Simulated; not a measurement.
Input:

Input:
```yaml
crystal:
  periodic: [false, false, false]
  atoms:
    - {symbol: C, position_ang: [0.04916121, 0.73664608, -0.26701070]}
    - {symbol: O, position_ang: [0.19671185, 0.00421919, 0.96667960]}
    - {symbol: C, position_ang: [0.05645727, -0.72449058, -0.26993696]}
    - {symbol: H, position_ang: [0.95043661, 1.27333972, -0.54623695]}
    - {symbol: H, position_ang: [-0.87496304, 1.28827861, -0.39560608]}
    - {symbol: H, position_ang: [-0.86183415, -1.28515595, -0.40107058]}
    - {symbol: H, position_ang: [0.96322360, -1.25095369, -0.55113550]}
    - {symbol: H, position_ang: [-0.60112304, -0.00067535, 1.53820766]}
basis:
  gaussian:
    orbitals: def2-TZVP
hamiltonian:
  xc: b3lyp
  dispersion: d3bj
total_charge: 1
relax: {f_tol: 0.002, max_steps: 150}
```

Task: What final total energy does it print?

Result: -154.16349 Eh (B3LYP-D3(BJ)/def2-TZVP). The basis has 123 functions. The run takes about 25 core-seconds (a rough figure).

It need not be the lowest isomer of its formula.
